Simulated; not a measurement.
1T (CdI2-type) ZrTe₂, treated with r²SCAN-D4 (PAW).

Run with plane-wave cutoff 560 eV, 18×18×8 k mesh (along the axes of the cell as run), Fermi–Dirac smearing 0.05 eV, scalar-relativistic PAW data made under PBE.

Computed points:

```
V (Å³/atom)  E − E_lowest (meV/atom)  P (GPa)
-----------  -----------------------  -------
30.218                          3.81    1.037
30.848                          0.89    0.465
31.477                          0.00    0.006
32.107                          0.74   -0.368
32.736                          2.79   -0.662
```

Q: Estimate the bulk modulus from the pressures at 30.848 and 32.107 Å³/atom, and compare it with a fit to all energies.

A: B = −V dP/dV. Between V = 30.848 and 32.107 Å³/atom, dP/dV = (-0.368 − (0.465))/(32.107 − 30.848) = -0.662 GPa per Å³/atom; at the midpoint 31.477 Å³/atom this gives B ≈ 20.8 GPa. The third-order Birch–Murnaghan fit gives V0 = 31.483 Å³/atom, B0 = 20.7 GPa, B′ = 9.9, which lies within 1 % of that estimate.

Shape and atoms are relaxed at each volume.

Note: the relaxation could not lower the start's symmetry, so the cell can be a saddle point above a distorted one; the bulk modulus comes from volumes at which shape and atoms were relaxed.

Spin–orbit coupling is not included; it can open a gap where bands touch, and shift volumes and moduli.

Static lattice: no zero-point or thermal effects.
